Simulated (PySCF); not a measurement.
Donors bound to Al(Cl)3. Isolated molecules, 0 K electronic values unless said otherwise. One relaxed conformer stands for each flexible species; it need not be the lowest. Strings in code marks are SMILES.

Computed with PBE-D3(BJ)/def2-TZVP // PBE0-D3(BJ)/def2-SVP run with PySCF 2.14.0. All candidates: neutral, multiplicity 1. Excitations are Tamm–Dancoff values on a coarser integration grid. The basis has no diffuse functions, so Rydberg states are missing or too high.

- HOMO = -6.17 eV
- T1 excitation (TDA) = 6.16 eV
- HOMO–LUMO gap = 6.38 eV

Q: Name which member has these values.
A. [Al(Cl)3(O(CH3)2)]
B. `[Cl][Al]([Cl])[Cl]`
C. `CO`
D. [Al(Cl)3(CH3OH)]

A: C, `CO`. The others give [Al(Cl)3(O(CH3)2)]: -7.13 eV, 6.33 eV, 6.39 eV; `[Cl][Al]([Cl])[Cl]`: -7.96 eV, 5.65 eV, 5.77 eV; [Al(Cl)3(CH3OH)]: -7.16 eV, 5.80 eV, 5.83 eV
